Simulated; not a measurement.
The same path of AlH$_{6}$NO (9 atoms, charge 0, multiplicity 1) was run 3 times with different band settings. Lost on the way: Al1–H2, O7–H9. Made: H2–H9.

Level of theory: RKS B3LYP-D4/def2-SVP.

Relaxed end points:

```xyz
9
Properties=species:S:1:pos:R:3
Al -0.160 -0.028 0.100
H -0.189 -1.086 1.292
N 1.544 0.354 -0.554
H 2.337 -0.226 -0.282
H 1.681 0.612 -1.531
H -1.369 0.176 -0.906
O 0.106 1.737 1.041
H 1.018 1.675 0.606
H 0.219 1.754 2.003
```

```xyz
9
Properties=species:S:1:pos:R:3
Al 0.132 0.595 -0.617
H -0.262 -0.044 3.291
N 1.733 0.135 -1.225
H 1.875 -0.548 -1.964
H 2.632 0.486 -0.909
H -1.168 -0.035 -1.231
O -0.069 1.735 0.642
H 0.606 2.239 1.105
H -0.291 0.405 2.676
```

Common settings: spring 5.0 eV/Å²; optimiser quadratic models (default); start path through a guess of the saddle point; iteration limit 60; end points relaxed.

| run | movable images | climbing image | force threshold |
| --- | --- | --- | --- |
| 1 | 5 | yes | 0.05 eV/Å |
| 2 | 3 | no | 0.05 eV/Å |
| 3 | 5 | yes | 0.5 eV/Å |

Problem. What does each run give, and how far can it be trusted?

Solution. Run 1: converged after 31 iterations, highest image 0.766 eV above the first end. The profile has 2 maxima (images 2, 4) with wells between them (image 3): this band takes more than one step, which may be the mechanism or a detour left from its start path. A vibrational analysis at the climbing image gives one clearly imaginary mode, 1205i cm⁻¹: a first-order saddle point. Another band between the same ends, with other settings, climbed to 0.481 eV only, so this may not be the lowest route.
Run 2: converged after 14 iterations, highest image 0.220 eV above the first end. No image climbed, so the highest image needn't sit at the top of the path. A band with more images between the same ends climbed to 0.77 eV, so this one has probably stepped over the top. So few images can step over the top or miss a turn of the path.
Run 3: converged after 8 iterations, highest image 0.481 eV above the first end. The threshold of 0.5 eV/Å is loose, so the images may lie well off the minimum-energy path. The order of the stationary point at the top wasn't checked.
The orbitals stay closed-shell, which can raise the energy where a bond breaks towards radicals; this wasn't checked here.

Wall time of the runs: B3LYP-D4/def2-SVP relaxation (2 runs, 9 atoms), 43 to 50 s each; B3LYP-D4/def2-SVP vibrational analysis, 95 s; B3LYP-D4/def2-SVP path search (3 runs, 9 atoms), 1.8 to 6.3 min each. They ran on one thread of Arm Neoverse V1. Launch command: `dft run input.yaml --threads 1 --pin off --max-ram 2048MiB --backend cpu --events-out ev --progress --plain --runs-dir out`. Each time covers all that its run computed. The hosts were shared, so the times are rough. The program was a development build.
